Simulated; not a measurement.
Ideal-gas functions of BH₄NO (`NBO`) at 600 K and 1 bar, from a frequency run at PBE0-D4/def2-TZVP.

Molar mass 44.85 g/mol, point group Cs (symmetry number 1), electronic degeneracy 1, moments of inertia 8.52, 52.347, 60.867 u Å². Harmonic wavenumbers (cm⁻¹, unscaled): 425, 436, 492, 617, 876, 927, 987, 1102, 1226, 1455, 1631, 2583, 3633, 3746, 3934.

Use S(trans) = R[1.5 ln M + 2.5 ln T − 1.1517]; rotational temperatures θ = 24.2544 K / I; S(rot) = R[ln(√π/σ · √(T³/θAθBθC)) + 1.5]; for each mode x = 1.438777 ν̃/T, S = R[x/(eˣ − 1) − ln(1 − e⁻ˣ)] and H = RT x/(eˣ − 1); 1 cm⁻¹ = 0.0119627 kJ/mol; R = 8.31446 J/(mol·K).

**Question.** By hand: the entropy, in J/(mol·K).

**Answer.** Translation 170.8. Rotation: θ = 2.8468, 0.4633, 0.3985 K, giving 99.7. Vibration, mode by mode: 8.51, 8.31, 7.41, 5.78, 3.52, 3.20, 2.86, 2.30, 1.82, 1.17, 0.83, 0.12, 0.01, 0.01, 0.01, in all 45.8. Electronic 0.0. Sum 316.3 J/(mol·K).

**Question.** By hand: H − E and G − E in kJ/mol, counted from the electronic energy.

**Answer.** Zero-point energy ½ × 24070 × 0.0119627 = 144.0; thermal vibration 17.4; translation, rotation and pV give 4 RT = 20.0. H − E = 181.4 kJ/mol, and G − E = 181.4 − 600 × 316.3/1000 = -8.4 kJ/mol.

Vibration gives 14 % of the entropy. The sum counts one conformer and one mirror image; others add a mixing term.

Wall-clock times of runs on this molecule (7 atoms): PBE0-D4/def2-TZVP relaxation, 15 s; PBE0-D4/def2-TZVP vibrational analysis, 62 s. They ran on 2 threads (processor not recorded). The program was a development build.
